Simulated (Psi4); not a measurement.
# UB2PLYP/cc-pV5Z (density fitting, density fitting for correlation, sweep point 4) run of HO2 (hydroperoxy)

What is the vertical doublet–quartet gap of HO2 (hydroperoxy) at UB2PLYP/cc-pV5Z (density fitting, density fitting for correlation, sweep point 4)? 

Program for the calculation: Psi4 1.11.

## Step 1: The structure to begin with

HO2: 3 atoms, total charge 0, spin state doublet. SMILES: `[O]O`. The shape is that of a PBE0-D4/def2-TZVP optimisation.

Bond lengths: O1–O2 1.309 Å, O2–H3 0.975 Å. Angles: O1–O2–H3 105.8°.

## Step 2: The energy at UB2PLYP/cc-pV5Z (density fitting, density fitting for correlation, sweep point 4)

File job.in:

```
memory 1600 MB

molecule {
  0 2
  O     -0.355150     0.941950    -0.088650
  O     -0.244540    -0.359400    -0.172440
  H      0.599690    -0.582550     0.261090
  units angstrom
  symmetry c1
}

set globals {
  basis cc-pV5Z
  reference uks
  puream true
  scf_type df
  dft_radial_points 99
  dft_spherical_points 590
  num_frozen_docc 2
  maxiter 100
}

e, wfn = energy("b2plyp", return_wfn=True)
print_variables()
```

The run is started by

```console
psi4 -i job.in -o job.out -n 1
```

job.out:

```text
[...]
  Running in c1 symmetry.
[...]
  Nuclear repulsion =   32.530556905833272
[...]
  Multiplicity = 2
[...]
  Nalpha       = 9
  Nbeta        = 8
[...]
    Number of basis functions: 237
[...]
   @DF-UKS iter   1:  -150.69583443897935   -5.22982e-01   1.33802e-03 ADIIS/DIIS
[...]
   @DF-UKS iter   9:  -150.73994790444559   -3.20448e-07   7.39012e-07 DIIS
[...]
   @S^2 Observed:                7.579614894E-01
[...]
    Orbital Energies [Eh]
    ---------------------
    Alpha Occupied:
       1A    -19.852050     2A    -19.830893     3A     -1.371457
       4A     -1.014268     5A     -0.661661     6A     -0.613670
       7A     -0.574075     8A     -0.402569     9A     -0.395416
    Alpha Virtual:
      10A      0.033040    11A      0.140727    12A      0.250528
      13A      0.263655    14A      0.268529    15A      0.311455
      16A      0.328078    17A      0.350640    18A      0.351938
      19A      0.456344    20A      0.522736    21A      0.544671
      22A      0.646702    23A      0.738390    24A      0.835163
      25A      0.858614    26A      0.912723    27A      0.976041
[...]
  @DF-UKS Final Energy:  -150.73994790444559
   => Energetics <=
    Nuclear Repulsion Energy =             32.5305569058332722
    One-Electron Energy =                -271.8345703163179223
    Two-Electron Energy =                  96.9171396860577090
    DFT Exchange-Correlation Energy =      -8.3530741800186306
    Empirical Dispersion Energy =           0.0000000000000000
    VV10 Nonlocal Energy =                  0.0000000000000000
    Total Energy =                       -150.7399479044455859
[...]
 Multipole Moments:
 ------------------------------------------------------------------------------------
     Multipole            Electronic (a.u.)      Nuclear  (a.u.)        Total (a.u.)
 ------------------------------------------------------------------------------------
 L = 1.  Multiply by 2.5417464519 to convert [e a0] to [Debye]
 Dipole X            :         -0.1896785            0.8880226            0.6983441
 Dipole Y            :          0.3303229           -0.7976444           -0.4673215
 Dipole Z            :         -0.0000000           -0.0000000           -0.0000000
 Magnitude           :                                                    0.8402820
[...]
```

It took 51 s on 1 thread of Intel Xeon at 2.70GHz, shared host; peak memory 0.94 GiB.

## Step 3: The quartet

File ho2.inp:

```
memory 1.6 GB

molecule {
  0 4
  O     -0.355150     0.941950    -0.088650
  O     -0.244540    -0.359400    -0.172440
  H      0.599690    -0.582550     0.261090
  units angstrom
  symmetry c1
}

set {
  reference uks
  puream true
  scf_type df
  dft_radial_points 99
  dft_spherical_points 590
  num_frozen_docc 2
  maxiter 100
}

E, wfn = energy('b2plyp/cc-pV5Z', return_wfn=True)
print_variables()
```

The run is started by

```console
psi4 ho2.inp ho2.out -n 1
```

ho2.out:

```text
[...]
  Running in c1 symmetry.
[...]
  Nuclear repulsion =   32.530556905833272
[...]
  Multiplicity = 4
[...]
  Nalpha       = 10
  Nbeta        = 7
[...]
    Number of basis functions: 237
[...]
   @DF-UKS iter   1:  -150.47033563536959   -2.97483e-01   1.23296e-03 DIIS/ADIIS
[...]
   @DF-UKS iter  11:  -150.51066734332096   -4.52435e-08   3.69967e-07 DIIS
[...]
   @S^2 Observed:                3.772752987E+00
[...]
    Orbital Energies [Eh]
    ---------------------
    Alpha Occupied:
       1A    -19.976982     2A    -19.919082     3A     -1.490566
       4A     -1.135681     5A     -0.772601     6A     -0.709387
       7A     -0.707057     8A     -0.562052     9A     -0.504204
      10A     -0.133257
    Alpha Virtual:
      11A      0.040887    12A      0.203854    13A      0.213777
      14A      0.229375    15A      0.238673    16A      0.285213
      17A      0.312257    18A      0.319023    19A      0.440602
      20A      0.487106    21A      0.518381    22A      0.604650
      23A      0.722172    24A      0.799016    25A      0.808019
[...]
  @DF-UKS Final Energy:  -150.51066734332096
   => Energetics <=
    Nuclear Repulsion Energy =             32.5305569058332722
    One-Electron Energy =                -270.2651841703251989
    Two-Electron Energy =                  95.5378659722643420
    DFT Exchange-Correlation Energy =      -8.3139060510933582
    Empirical Dispersion Energy =           0.0000000000000000
    VV10 Nonlocal Energy =                  0.0000000000000000
    Total Energy =                       -150.5106673433209608
[...]
 Multipole Moments:
 ------------------------------------------------------------------------------------
     Multipole            Electronic (a.u.)      Nuclear  (a.u.)        Total (a.u.)
 ------------------------------------------------------------------------------------
 L = 1.  Multiply by 2.5417464519 to convert [e a0] to [Debye]
 Dipole X            :         -1.2077648            0.8880226           -0.3197423
 Dipole Y            :          1.4440117           -0.7976444            0.6463673
 Dipole Z            :          0.0000000           -0.0000000            0.0000000
 Magnitude           :                                                    0.7211281
[...]
```

Wall time 53 s (1 thread of Intel Xeon at 2.70GHz, shared host); peak memory 0.94 GiB.

## Step 4: What came out

Level: UB2PLYP/cc-pV5Z (density fitting, density fitting for correlation, sweep point 4), 2 core orbitals frozen.

| quantity | value |
| --- | --- |
| doublet: total energy | -150.90255 Eh |
| doublet: HOMO energy (SCF part's orbitals) (highest over α and β) | -10.08 eV |
| doublet: LUMO energy (SCF part's orbitals) (lowest over α and β) | -0.84 eV |
| doublet: ⟨S²⟩ | 0.758 |
| quartet: total energy | -150.67307 Eh |
| quartet: HOMO energy (SCF part's orbitals) (highest over α and β) | -3.63 eV |
| quartet: LUMO energy (SCF part's orbitals) (lowest over α and β) | -3.47 eV |
| quartet: ⟨S²⟩ | 3.773 |
| vertical energy of the quartet above the doublet | 6.244 eV |

At this shape the quartet lies 6.24 eV (144 kcal/mol) above the doublet.
